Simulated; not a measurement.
Consider the substitution at a C–C bond: `N=C(CN)CF` + `N=CS` → `NC/N=C/S` + `N=CCF`.

Computed with an electronic-structure code on PBE0-D4/def2-TZVP structures; ΔE is electronic, products minus reactants. CBS: MP2 limit from def2 TZ/QZ plus the TZ coupled-cluster correction, frozen cores. This one scheme is used for every species. Functionals use def2-TZVPP. B3LYP here is the variant with VWN-RPA as its local correlation; programs differ in this. One conformer a species, not always the lowest.

| level | ΔE (kcal/mol) |
| --- | --- |
| B3LYP | 5.2 |
| HF/def2-TZVPP | 5.2 |
| HF/CBS(def2) | 5.0 |
| MP2/CBS(def2) | 6.9 |

(1) What does CCSD(T)/CBS give? (Best estimate.)

Largest T1 diagnostic among the species: 0.014.

Results:

(1) Computed: +6.7 kcal/mol. The listed levels differ from it by -1.5, -1.5, -1.7, 0.2 kcal/mol.

In def2-TZVPP, CCSD(T) changes the Hartree–Fock value by +1.4 kcal/mol (the triples alone add +0.1 kcal/mol) and MP2 changes it by +1.6 kcal/mol. From PBE to PBE0 (25 % exact exchange), in def2-TZVPP and without D4, ΔE moves by +0.7 kcal/mol.

CCSD(T)/CBS has its own doubt, a few kJ/mol and more with outer-core shells, so smaller differences from it don't rank the levels.

Wall times of runs on species here (6 to 13 atoms): PBE0-D4/def2-TZVPP single point (4 runs), 1.2 to 2.3 s each; PBE0-D4/def2-TZVP vibrational analysis (2 runs), 74 s to 2.1 min each. They ran on 2 to 4 threads of various AMD EPYC, Arm Neoverse and Intel Xeon processors (where recorded). Some hosts were shared, and the program was a development build.
